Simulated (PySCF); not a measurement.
Identify the unknown among the candidates.

All candidates are C3H2ClF.

* 13C NMR: chemical shifts (computed TMS as zero) by class: 219.4 (1 C), 154.0 (1 C), 103.8 (1 C) ppm [GIAO CAM-B3LYP/pcSseg-2]
* Dipole: 2.04 D [B3LYP/def2-SVPD]
* UV, first state: lowest singlet excitation: 4.34 eV (285 nm, f = 0.000) [TDDFT B3LYP/def2-SVPD]
* Polarisability: 55.7 au [B3LYP/def2-SVPD]
* XPS: Cl2p3/2 206.9, C1s 290.9, C1s 291.5, C1s 294.5, F1s 693.6, Cl1s 2829.5 eV [ΔSCF SCAN, pcX-2 on the ionised atom, pcseg-1 elsewhere, spin-free X2C, 2p3/2 from a spin–orbit splitting computed afterwards within the 2p shell]
* Triplet: lowest triplet excitation (Tamm–Dancoff): 3.96 eV [TDA B3LYP/def2-SVPD]
* UV, strongest line: among the 10 lowest singlet transitions: S7 at 7.50 eV (165 nm, f = 0.540) [TDDFT B3LYP/def2-SVPD]
* Rotational structure: rotational constants A, B, C: 6.745, 2.831, 2.022 GHz [PBE0-D3(BJ)/def2-SVP]
* Valence photoelectron: vertical ionisation energy: 9.61 eV [ΔSCF B3LYP/def2-SVPD]

Gas-phase values; electronic properties from PySCF, density fitting. Levels stand in brackets. Geometry: PBE0-D3(BJ)/def2-SVP; no solvent, vibrations or thermal averaging. NMR values are class means; diastereotopic atoms form classes of their own.

Question: Which candidate is it?
A. `C=C=C(F)Cl`
B. `F[C@@H]1C=C1Cl`
C. `FC1(Cl)C=C1`

Answer: A. It is `C=C=C(F)Cl`. Numbering: `[CH2:1]=[C:2]=[C:3]([F:4])[Cl:5]`. Its formula, C3H2ClF, gives 2 degrees of unsaturation: 0 rings and 2 π bonds in the structure found. 3 carbons fall into 3 classes; from least to most shielded: central carbon of cumulated double bonds [C2] (219.4 ppm), outer carbon of cumulated double bonds [C3] (154.0 ppm), outer carbon of cumulated double bonds [C1] (103.8 ppm). The core levels belong to: Cl2p3/2 206.9 eV, vinyl chlorine [Cl5]; C1s 290.9 eV, central carbon of cumulated double bonds [C2]; C1s 291.5 eV, outer carbon of cumulated double bonds [C1]; C1s 294.5 eV, outer carbon of cumulated double bonds [C3]; F1s 693.6 eV, vinyl fluorine [F4]; Cl1s 2829.5 eV, vinyl chlorine [Cl5]. The hole state at 290.9 eV has ⟨S²⟩ = 0.84 against 0.75, so that value is less sure. S1 is mainly HOMO→LUMO (weight 0.99); the largest Löwdin shares of the orbital it empties are 0.30 on the central carbon of cumulated double bonds, 0.27 on an outer carbon of cumulated double bonds, 0.22 on the vinyl chlorine and 0.09 on the vinyl fluorine, of the orbital it fills 0.32 on an outer carbon of cumulated double bonds, 0.28 on the central carbon of cumulated double bonds, 0.15 on the vinyl chlorine and 0.11 on an outer carbon of cumulated double bonds. The optimised geometry has point group Cs and is an asymmetric top.

The others, at the same levels:
- `F[C@@H]1C=C1Cl` fails: its computed core binding energies are Cl2p3/2 207.1, C1s 291.4, C1s 292.8, C1s 293.8, F1s 692.3, Cl1s 2829.8 eV, lowest singlet excitation is 6.13 eV (202 nm, f = 0.004) (against 4.34 eV) and vertical ionisation energy is 10.46 eV (against 9.61 eV).
- `FC1(Cl)C=C1` fails: its computed core binding energies are Cl2p3/2 206.1, C1s 292.0 (×2), C1s 295.0, F1s 692.8, Cl1s 2828.7 eV, lowest singlet excitation is 5.62 eV (221 nm, f = 0.005) (against 4.34 eV) and vertical ionisation energy is 10.60 eV (against 9.61 eV).

Timing: 8 timed runs behind this (inputs of 7 atoms) took 19 to 50 s of wall time each (median 26 s), on one thread (processor not recorded). Among them: PBE0-D3(BJ)/def2-SVP geometry optimisation, 21 s; CAM-B3LYP/pcSseg-2 NMR shielding, 30 s; TDDFT B3LYP/def2-SVPD (3 runs), 26 to 50 s each. Each time covers all that its run computed.
